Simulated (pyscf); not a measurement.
`[CH4]` + `[CH3][SiH]` [singlet] → `[CH3][Si][CH3]` [singlet] + `[H][H]`, a four-centre exchange (singlet surface; C–H, H–Si broken, C–Si, H–H formed). Optimised with ωB97X-D3(BJ)/def2-SVP in PySCF. Energies in kJ/mol from the separated reactants.

Small-basis levels: PySCF, no dispersion term, spherical d functions. GFN2-xTB: tblite. Cost: rough CPU time at the saddle relative to B3LYP/6-31G*, from one job on a shared machine.

```tsv
level	barrier	reaction energy	cost
HF/3-21G	234.9	+36.3	0.04
BP86/6-31G*	97.4	+30.8	1
PBE/6-31G*	86.1	+28.5	1
B3LYP/3-21G	148.7	+26.4	0.7
B3LYP/6-311+G**	___	+34.3	2
B3LYP/def2-SVP	___	+38.3	1
GFN2-xTB	291.6	+77.1	–
ωB97M-D3(BJ)/def2-TZVP	___	+24.1	–
```

Q: Some entries are withheld; supply them.

A: 
- B3LYP/6-311+G**, barrier: 119.3
- B3LYP/def2-SVP, barrier: 110.9
- ωB97M-D3(BJ)/def2-TZVP, barrier: 99.5

Against the last row the barrier runs from -13.4 (PBE/6-31G*) to +192.1 kJ/mol (GFN2-xTB). ωB97M-D3(BJ)/def2-TZVP has limits of its own. At the saddle there is also a short H–Si contact that neither side keeps. H₃C–Si:–CH₃ [singlet] lies 30.9 kJ/mol over its isomer H₂C=CH–SiH₃ (electronic energy, ωB97M-D3(BJ)/def2-TZVP). This is the saddle that the search found; another between the same sides may lie lower.
